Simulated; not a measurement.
# Loss of H2: CH4N → CH2N + H2

Species: CH4N `[CH2]N`, doublet; CH2N `C=[N]`, doublet; H2 (hydrogen), singlet. 

Shapes, held fixed at every level: PBE0-D4/def2-TZVP. Flexible molecules stand in one conformer, not always the lowest. Programs: an electronic-structure code. The zero-point and thermal change to 298 K, harmonic and unscaled (PBE0-D4/def2-TZVP), is -31.9 kJ/mol.

```
                level                    kind  ΔH(298 K) (kJ/mol) core time (sum over the molecules)
          HF/def2-SVP            Hartree–Fock               +62.5                                  –
     SPW92/def2-TZVPP                     LDA              +153.3                              3.8 s
    PBE-D4/def2-TZVPP                     GGA              +102.1                              7.4 s
  BHLYP-D4/def2-TZVPP           global hybrid               +95.9                              5.1 s
   PBE0-D4/def2-TZVPP           global hybrid              +112.3                              6.6 s
r2SCAN0-D4/def2-TZVPP           global hybrid              +107.9                               11 s
   wB97M-V/def2-TZVPP  range-separated hybrid               +96.8                               20 s
    B2PLYP/def2-TZVPP           double hybrid               +89.9                               11 s
```

B2PLYP/def2-TZVPP gives ΔH(298 K) = +89.9 kJ/mol; the levels span +62.5 to +153.3. The median of the levels is +99.5. No measured value is set beside it here. Spin contamination: CH2N (⟨S²⟩ up to 0.93). Open shells run unrestricted unless RO is named. Core time is wall time times threads, on shared x86 and Arm servers, and rough.

Cost: 27 timed runs behind this (inputs of 2 to 6 atoms) took 0.05 to 26 s of wall time each (median 1.1 s), on 2 threads of AMD EPYC 7R13 (where recorded). Of these: BHLYP-D4/def2-TZVPP single point (3 runs), 0.1 to 1.6 s each; PBE0-D4/def2-TZVP vibrational analysis (3 runs), 0.15 to 26 s each. The times give a sense of scale, and aren't a controlled comparison. Some hosts were shared, and the program was a development build.
